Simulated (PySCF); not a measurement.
NMR data sheet: C₄H₁₁N

```
Formula                 : C4H11N
SMILES                  : CC(C)(C)N
InChI                   : InChI=1S/C4H11N/c1-4(2,3)5/h5H2,1-3H3
Degrees of unsaturation : 0
Carbon signals          : 2
Proton signals          : 2
```

Atoms are numbered as in `[CH3:1][C:2]([CH3:3])([CH3:4])[NH2:5]`. Each H is labelled by its parent atom.

Relativity neglected, a single conformation, fast rotation and ring inversion assumed for equivalent nuclei, no solvent. Geometry: GFN2-xTB; shielding tensors at PBE0/pcSseg-1 (GIAO); PySCF 2.14.

Referencing at the same level of theory: TMS for 1H (σref 31.72), 13C (σref 186.93); 15N (σref 267.73) against NH3.

```tsv
carbon	δC, type	δH (multiplicity)	HMBC from (2–3 bonds)	span of the C tensor (ppm)
C1/C3/C4	34.4, CH3	1.14 (s)	H(C1)/H(C3)/H(C4)	51
C2	49.0, C	–	H(C1)/H(C3)/H(C4)	29
```

Other nuclei:
| atoms | nucleus | environment | δ (ppm) | σ (ppm) |
| --- | --- | --- | --- | --- |
| H(N5) | 1H | hydrogen on an amine nitrogen | 0.62 | 31.09 |
| N5 | 15N | amine nitrogen | 73.9 | 193.8 |

1. Carbon types of the structure: 1 × C, 3 × CH3, leaving 2 H on heteroatoms.
2. δC 49.0: fully substituted sp3 carbon bonded to N; pulled downfield by the heteroatom.
3. δC 34.4: methyl carbon; aliphatic region, no heteroatom directly attached.
4. δH 1.14: hydrogen on a methyl carbon.
5. δH 0.62: hydrogen on an amine nitrogen; labile proton, position sensitive to the medium.

Exchangeable OH/NH protons stand at their gas-phase positions; hydrogen bonding in a real sample shifts them, mostly to higher δ. Shifts are as computed. Against solution values, carbons near 30 ppm lie about +3 ppm off and those near 130 ppm about +5 ppm. Of 1211 compounds with measured shifts, 218 miss one by over three times the rms of a fit or turn the order of signals round; such compounds aren't used in these exercises. Experimental scales use liquid or dissolved standards, which lie at an offset from isolated NH3 (liquid NH3: subtract about 20 ppm).

Cost: the PBE0/pcSseg-1 NMR shielding run behind this (16 atoms in its input) took 24 s on one thread (processor not recorded).
